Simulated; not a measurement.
**Abstraction of H: CH4O + C3H7S → CH3O + C3H8S**

Species: CH4O (methanol) `CO`, singlet; C3H7S `CC(C)[S]`, doublet; CH3O (hydroxymethyl radical) `[CH2]O`, doublet; C3H8S (2-propanethiol) `CC(C)S`, singlet. A radical takes H: the energy is the difference in strength between the C–H bond broken and the S–H bond made.

Shapes, held fixed at every level: PBE0-D4/def2-TZVP. Flexible molecules stand in one conformer, not always the lowest. Programs: an electronic-structure code. The zero-point and thermal change to 298 K, harmonic and unscaled (PBE0-D4/def2-TZVP), is -10.0 kJ/mol.

(1) Estimate ΔH(298 K) of this reaction.

Answers

(1) The highest level, CCSD(T)/CBS estimate, gives ΔH(298 K) = +33.4 kJ/mol; the levels span +22.6 to +36.7. The column of differences is taken from that level and isn't an error. No measured value is set beside it here. Open shells run unrestricted. The CBS estimate extrapolates MP2 from def2-TZVPP and def2-QZVPP and adds CCSD(T) − MP2 in the triple-zeta set, cores frozen. Core time is wall time times threads, on shared x86 and Arm servers, and rough.

| level | kind | ΔH(298 K) (kJ/mol) | less CCSD(T)/CBS estimate | core time (sum over the molecules) |
| --- | --- | --- | --- | --- |
| PBE-D4/def2-TZVPP | GGA | +25.0 | -8.4 | 55 s |
| r2SCAN-D4/def2-TZVPP | meta-GGA | +22.6 | -10.8 | 1.8 min |
| BHLYP-D4/def2-TZVPP | global hybrid | +36.7 | +3.3 | 70 s |
| PBE0-D4/def2-TZVPP | global hybrid | +28.7 | -4.7 | 68 s |
| r2SCAN0-D4/def2-TZVPP | global hybrid | +26.2 | -7.2 | 1.9 min |
| wB97M-V/def2-TZVPP | range-separated hybrid | +29.7 | -3.7 | 3.5 min |
| CCSD(T)/CBS estimate | coupled cluster or CI | +33.4 | 0.0 | 84 min |

Time and hardware: 28 of the runs behind this (inputs of 5 to 12 atoms) took 1.1 s to 2.8 min of wall time each (median 2.7 s), on 2 to 4 threads of Arm Neoverse V1 (where recorded). Among them: PBE-D4/def2-TZVPP single point (4 runs), 1.1 to 11 s each; PBE0-D4/def2-TZVP vibrational analysis (4 runs), 20 s to 2.8 min each. Each time covers all that its run computed. Some hosts were shared, so the times are rough. The program was a development build.
